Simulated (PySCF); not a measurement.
Geometries of 3 isomers of C4H4O2, from PBE0-D3(BJ)/def2-SVP geometry optimisation, gas phase (PySCF). One conformer each, no zero-point energy, no frequencies.

Problem. Which isomer lies lowest at this level?
A.
```xyz
10
angstrom
O      1.873    0.708   -1.203
C      2.062    0.349   -0.087
O      1.113   -0.151    0.751
C     -0.140   -0.246    0.284
C     -1.019   -0.090   -0.652
C     -1.491   -0.681    0.677
H      3.028    0.355    0.454
H     -1.316    0.218   -1.648
H     -1.728   -1.756    0.743
H     -2.090   -0.064    1.367
```
B.
```xyz
10
angstrom
O      3.071   -0.750   -0.500
C      2.059   -0.323   -0.117
C      0.920    0.168    0.320
C     -0.439   -0.282   -0.121
C     -1.508    0.683    0.317
O     -1.315    1.663    0.980
H      0.980    0.983    1.049
H     -0.732   -1.267    0.296
H     -0.531   -0.397   -1.216
H     -2.541    0.406   -0.017
```
C.
```xyz
10
angstrom
O      2.011    0.063    0.029
C      0.674   -0.018    0.178
C     -0.212    0.932    0.781
C     -1.457    0.380    0.682
O     -1.401   -0.812    0.075
C     -0.105   -1.063   -0.236
H      2.316    0.895    0.401
H      0.045    1.891    1.226
H     -2.440    0.722    0.994
H      0.117   -1.999   -0.738
```

Solution. C. That is `Oc1ccoc1`, 9.7 kcal/mol below the next.

```json
{"SMILES": "Oc1ccoc1", "atoms numbered as above": "[OH:1][c:2]1[cH:3][cH:4][o:5][cH:6]1", "E (Eh)": "-304.68262", "relative (kcal/mol)": "0.0", "relative (kJ/mol)": "0.0", "dipole (D)": "2.03"}
{"SMILES": "O=C=CCC=O", "atoms numbered as above": "[O:1]=[C:2]=[CH:3][CH2:4][CH:5]=[O:6]", "E (Eh)": "-304.66715", "relative (kcal/mol)": "9.7", "relative (kJ/mol)": "40.6", "dipole (D)": "2.40"}
{"SMILES": "O=COC1=CC1", "atoms numbered as above": "[O:1]=[CH:2][O:3][C:4]1=[CH:5][CH2:6]1", "E (Eh)": "-304.61439", "relative (kcal/mol)": "42.8", "relative (kJ/mol)": "179.1", "dipole (D)": "1.00"}
```

As drawn, the lowest has an aromatic ring and an O–H bond, which the highest lacks; the highest has a three-membered ring, a C=O bond and a C(=O)–O unit, which the lowest lacks.

Cost: 3 timed runs behind this (PBE0-D3(BJ)/def2-SVP geometry optimisation; inputs of 10 atoms) needed 15 to 34 s of wall time each, on one thread (processor not recorded).
